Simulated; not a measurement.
Two structures of C2F4, closed shell, reached by relaxing down either side of one saddle point (PBE0-D4/def2-TZVP). Energies are electronic, without zero-point energy. Program: an electronic-structure code. Basis: def2-TZVPP and def2-QZVPP. Cores are frozen in the correlated methods. Extrapolation: Hartree–Fock as exp(−7.88 √X), correlation as X^−2.97. First:

```tsv
atom	x (Å)	y (Å)	z (Å)
F1	0.9449	-1.4868	-0.0304
C2	0.3488	-0.3829	-0.4091
F3	0.5142	-0.1152	-1.6812
F4	-0.9448	1.4867	0.0303
C5	-0.3487	0.3828	0.4091
F6	-0.5143	0.1152	1.6812
```

Second:

```json
{"atom": "F1", "x (Å)": "0.7871", "y (Å)": "-1.4783", "z (Å)": "0.5470"}
{"atom": "C2", "x (Å)": "-0.0904", "y (Å)": "0.3684", "z (Å)": "-0.5401"}
{"atom": "F3", "x (Å)": "0.4089", "y (Å)": "0.0631", "z (Å)": "-1.7126"}
{"atom": "F4", "x (Å)": "-0.7871", "y (Å)": "1.4783", "z (Å)": "-0.5471"}
{"atom": "C5", "x (Å)": "0.0904", "y (Å)": "-0.3684", "z (Å)": "0.5400"}
{"atom": "F6", "x (Å)": "-0.4089", "y (Å)": "-0.0631", "z (Å)": "1.7126"}
```

**Question.** Which bonds change from the first to the second?

**Answer.** C₂F₄ (FC(F)=C(F)F) → C₂F₄ (FC(F)=C(F)F); bonds formed: F1–C5, C2–F4; bonds broken: F1–C2, F4–C5.

**Question.** Give the saddle point's structure and its height above each. (To be estimated.)

**Answer.** Computed: 129.12 kcal/mol above the first and 129.12 kcal/mol above the second (CCSD(T) at an estimated basis limit (MP2 extrapolated from triple and quadruple zeta, plus CCSD(T) − MP2 in triple zeta)).
```tsv
atom	x (Å)	y (Å)	z (Å)
F1	0.8451	-1.4503	0.2511
C2	0.1632	-0.0099	-0.5968
F3	0.4921	-0.0297	-1.7960
F4	-0.8451	1.4490	-0.2591
C5	-0.1647	0.0099	0.6005
F6	-0.4907	0.0309	1.8000
```

The search had been set up for a 1,2-shift (forming F1–C5, breaking F1–C2); from that guess it ended on this step instead.

The T1 diagnostic stays at or below 0.021.

For scale, one of the runs: CCSD(T)/def2-TZVPP, 186 basis functions, launched by `dft run in.yaml --threads 4 --pin off --events-out ev --progress --plain --max-ram 9574MiB`. The run took 120 s on 4 CPU threads of an Arm Neoverse N1 (shared host), with 2.4 GiB of host memory at its peak.
